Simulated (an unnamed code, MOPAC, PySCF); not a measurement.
Pair of molecules: CH4 (SMILES C) (first 5 atoms) with C2H4 (SMILES C=C); geometry from B3LYP-D3(BJ)/def2-TZVP.
(charge 0, multiplicity 1):
```xyz
11

C     -0.0239     0.0088    -0.1042
H     -0.3670     1.0058    -0.3776
H      0.8961     0.0877     0.4735
H     -0.7879    -0.4864     0.4934
H      0.1627    -0.5701    -1.0077
C      0.2387    -0.6317     3.7222
C     -0.1983     0.6168     3.6519
H      0.4155    -1.1210     4.6725
H      0.4377    -1.2153     2.8318
H     -0.3744     1.1046     2.7012
H     -0.3974     1.2013     4.5420
```

Counterpoise-corrected where a basis set is named; no monomer relaxation.

Cores are frozen in the correlated methods. The state that PM7 reach isn't checked; PM7 holds dispersion and hydrogen-bond terms.

Run with the unnamed code (Gaussian orbitals); MOPAC for PM7 (differences of heats of formation); PySCF for M06-2X, the dispersion terms. Each number belongs to the level named beside it.

| level | interaction energy (kcal/mol) |
|---|---|
| PM7 | -0.71 |
| HF/aug-cc-pVTZ | 0.54 |
| BLYP/def2-TZVPPD | 0.76 |
| revPBE/def2-TZVPPD | 0.67 |
| B3LYP-D3(BJ)/def2-TZVPPD | -0.89 |
| B3LYP-D4/def2-TZVPPD | -0.76 |
| M06-2X/def2-TZVPPD | -0.74 |
| MP2/aug-cc-pVDZ | -0.67 |
| SCS-MP2/aug-cc-pVTZ | ? |

Task: Complete the blanks.

Result: 
- SCS-MP2/aug-cc-pVTZ, interaction energy (kcal/mol): -0.51

The unnamed code is an electronic-structure program.
